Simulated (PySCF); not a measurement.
Q: Give a GFN2-xTB geometry of `O=[S@]([O-])CCF`. (Charge -1.)

A: 
```xyz
10
C2H4FO2S angstrom
O      1.5867    0.0877   -1.5738
S      1.6772    0.4969   -0.1458
O      2.0041   -0.6429    0.7535
C     -0.2188    0.7643    0.2769
C     -0.8377   -0.5562   -0.0271
F     -2.2247   -0.6046    0.2062
H     -0.5907    1.5646   -0.3597
H     -0.2906    1.0349    1.3283
H     -0.3974   -1.3349    0.6018
H     -0.6992   -0.8051   -1.0829
```

Orientation and origin are arbitrary. Atoms count from 1 in this order. Of the pairs four or more bonds apart, O1···H10 is among the closest relative to their van der Waals radii: 2.50 Å, 92 % of the sum of Bondi's values. S2 (sulfur bonded to C and 2 O) is pyramidal (angles 112.5°, 100.8° and 100.7°, sum 313.9°, 0.64 Å off the plane of its three neighbours).

Bonds between heavy atoms (Å): O1=S2 1.488, S2–O3 1.488, S2–C4 1.961, C4–C5 1.490, C5–F6 1.407.

Structure optimised with GFN2-xTB, isolated species.

Point group: Cs (tolerance 0.08 Å). Not checked by GFN2-xTB frequencies. Torsions: O1–S2–C4–C5 58°, S2–C4–C5–F6 180°.

One conformer stands for the species.

These are computed values.

Run time: the PBE0/pcSseg-1 NMR shielding run behind this (10 atoms in its input) took 9.3 s of wall time on one thread of Arm Neoverse V2, with a peak memory of 0.63 GiB. The host was shared with other jobs.
